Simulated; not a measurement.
The first iterations of a band of CH5N (7 atoms, charge 0, multiplicity 1).

Method: RKS CAM-B3LYP-D4/def2-mTZVP.

| Item | Value |
| --- | --- |
| movable images | 7 |
| climbing image | yes |
| spring | 5.0 eV/Å² |
| optimiser | quadratic models (default) |
| start path | through a guess of the saddle point |
| force threshold | 0.05 eV/Å |
| iteration limit | 60 |
| end points | relaxed |

Initial state:

```xyz
7
Properties=species:S:1:pos:R:3
C -0.477 -0.139 -0.283
N 0.803 0.391 0.173
H -0.986 -0.805 0.426
H -0.329 -0.690 -1.212
H -1.151 0.687 -0.507
H 1.452 -0.362 0.372
H 0.687 0.918 1.031
```

Final state:

```xyz
7
Properties=species:S:1:pos:R:3
C -0.866 -0.442 -0.144
N 0.584 0.092 -0.058
H -1.143 -0.619 0.901
H 0.894 0.292 -1.005
H -1.445 0.423 -0.484
H 1.171 -0.668 0.272
H 0.804 0.922 0.518
```

| iteration | highest image above the first end (eV) | largest band force component (eV/Å) |
| --- | --- | --- |
| 1 | 4.162 | 2.535 |
| 2 | 3.949 | 1.118 |
| 3 | 3.850 | 0.686 |

**Question.** Does the band converge within its limit, and where does its top end?

**Answer.** It converged. It ended after 9 iterations with the highest image 3.806 eV above the first end. Neighbouring images differ by up to 1.8 eV, so the band resolves the path poorly. A vibrational analysis at the climbing image gives one clearly imaginary mode, 1572i cm⁻¹: a first-order saddle point. The orbitals stay closed-shell, which can raise the energy where a bond breaks towards radicals; this wasn't checked here.

Run time: 57 s on 1 thread of Intel(R) Xeon(R) Platinum 8488C (Sapphire Rapids), on a shared host, peak memory 0.12 GiB.
